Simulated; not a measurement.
## Molecular dynamics of CH₇AlO

The input (input.yaml):

```yaml
crystal:
  periodic: [false, false, false]
  atoms:
    - { symbol: Al, position_ang: [-0.085095, -0.489877, 0.165086] }
    - { symbol: C, position_ang: [-0.027581, -0.095502, 2.248127] }
    - { symbol: H, position_ang: [-0.622777, -0.536717, 3.066597] }
    - { symbol: H, position_ang: [1.011504, 0.0314, 2.590137] }
    - { symbol: H, position_ang: [-0.481381, 0.903522, 2.080525] }
    - { symbol: H, position_ang: [1.347443, -0.346057, -0.510196] }
    - { symbol: O, position_ang: [-1.586228, 0.154052, -0.41805] }
    - { symbol: H, position_ang: [-1.835263, -0.028056, -1.340788] }
    - { symbol: H, position_ang: [-0.220049, -2.157066, 0.756855] }
    - { symbol: H, position_ang: [-0.170476, -1.426097, 1.555904] }
basis:
  gaussian: { orbitals: "6-31G*" }
hamiltonian:
  xc: pbe
  dispersion: d4
md:
  timestep: 0.5
  n_steps: 200
  ensemble: nve
  temperature: 300.0
  initial_velocities: maxwell_boltzmann
  seed: 11027
```

Run as:

```bash
$ dft run input.yaml --threads 1 --pin off --max-ram 2048MiB --backend cpu --events-out ev --progress --plain --runs-dir out
```

It starts at the highest image of a converged band. Of that band: Beside the main top the profile has a ripple of under 15 meV (maxima at images 1, 4), which may be a very shallow well or noise. A structure lower than the last end lies on the path between it and the top, so the climb from that side starts below the end, which may itself be a saddle point or a shallow side well. Neighbouring images differ by up to 1.4 eV, so the band resolves the path poorly. A vibrational analysis at the climbing image gives one clearly imaginary mode, 1284i cm⁻¹: a first-order saddle point.

Output, in part (step lines, the closing report, with atoms numbered from 0):

```
md step     0: t =     0.00 fs  T =   300.0 K  F+E_penalty+E_count = -9786.08104049 eV  E_kin = 0.310224 eV  conserved = -9785.77081649 eV  (25 SCF iters)
[... lines left out ...]
Total energy: -9786.67233022 eV, -359.6535744907 hartree
Atom 0 at    -0.185486    -0.146481     0.362624 Å, force     2.302868    -0.197829    -1.001542 eV/Å
Atom 1 at     0.155232     0.241178     2.144795 Å, force    -1.356267     1.612458     1.540132 eV/Å
Atom 2 at    -0.731574     0.726288     2.661742 Å, force     0.701547    -0.402626    -0.217622 eV/Å
Atom 3 at     0.570281    -0.489834     2.817021 Å, force     0.346461    -0.653076     0.416206 eV/Å
Atom 4 at     0.909375     1.046282     2.012295 Å, force     0.051158    -0.079676     0.155915 eV/Å
Atom 5 at     1.215084    -0.108381    -0.461520 Å, force    -0.078254    -0.343814    -0.148493 eV/Å
Atom 6 at    -1.540003     0.054324    -0.565649 Å, force    -1.863170     0.335444     0.178295 eV/Å
Atom 7 at    -1.734575    -0.346681    -1.405561 Å, force    -0.104337    -0.271090    -0.922944 eV/Å
Atom 8 at    -0.707113    -7.826835     0.793791 Å, force    -0.021116    -0.733109    -1.504064 eV/Å
Atom 9 at    -0.717290    -8.180614     0.067670 Å, force     0.021111     0.733318     1.504117 eV/Å
Dipole moment:    -0.124946    -0.223747     0.007968 e Å
```

The steps, from the saved trajectory:

```tsv
time (fs)	T (K)	potential energy less start (eV)	conserved less start (meV/atom)
0	300	0.000	0.00
3	153	0.154	0.18
6	172	0.133	0.10
9	192	0.112	0.08
12	117	0.191	0.14
15	198	0.107	0.11
18	346	-0.046	0.12
21	540	-0.247	0.11
24	841	-0.558	0.10
27	1100	-0.826	0.09
30	1187	-0.915	0.14
33	1318	-1.053	-0.04
36	1310	-1.044	-0.02
39	1146	-0.874	0.13
42	987	-0.709	0.20
45	938	-0.659	0.06
48	924	-0.645	0.01
51	962	-0.683	0.11
54	1062	-0.786	0.11
57	1075	-0.800	0.11
60	1119	-0.846	0.01
63	1126	-0.853	0.06
66	1090	-0.816	0.13
69	1023	-0.745	0.20
72	1097	-0.824	-0.01
75	1073	-0.799	-0.02
78	1003	-0.726	0.15
81	1033	-0.757	0.16
84	1008	-0.730	0.15
87	1059	-0.785	-0.01
90	1079	-0.806	0.00
93	1013	-0.737	0.10
96	904	-0.622	0.22
99	913	-0.634	0.08
```

All steps were run. The conserved energy stayed within 0.23 meV per atom of its start (net change 0.19 meV per atom), so the integration is sound. The kinetic energy rose, since the run started high on the potential surface and went downhill. It ends in pieces (CH5AlO + H2), so much of that is their flight and rotation, not heat. A run of 0.1 ps of so small a system gives no equilibrium averages. The orbitals stay closed-shell, which can raise the energy where a bond breaks towards radicals; this wasn't checked here.

Between its relaxed ends the band would form Al1–H9, C2–H10 and break Al1–C2, H9–H10. These pairs go: Al1–H9 1.77 → 7.71 Å, C2–H10 1.51 → 8.72 Å, Al1–C2 2.12 → 1.86 Å, H9–H10 1.08 → 0.81 Å. In the last frame they stand as before the step (other bonds may differ from the relaxed reactants and products). Also parted: Al1–H10 1.68 → 8.06 Å. It ends as CH5AlO + H2. Pairs count as bonded within 1.25 times the sum of covalent radii (0.12 Å more for H–H).

Last frame:

```xyz
10
Properties=species:S:1:pos:R:3
Al -0.185 -0.146 0.363
C 0.155 0.241 2.145
H -0.732 0.726 2.662
H 0.570 -0.490 2.817
H 0.909 1.046 2.012
H 1.215 -0.108 -0.462
O -1.540 0.054 -0.566
H -1.735 -0.347 -1.406
H -0.707 -7.827 0.794
H -0.717 -8.181 0.068
```

Run time: 6.1 min on 1 thread of Arm Neoverse V1 (shared host), peak memory 0.11 GiB.
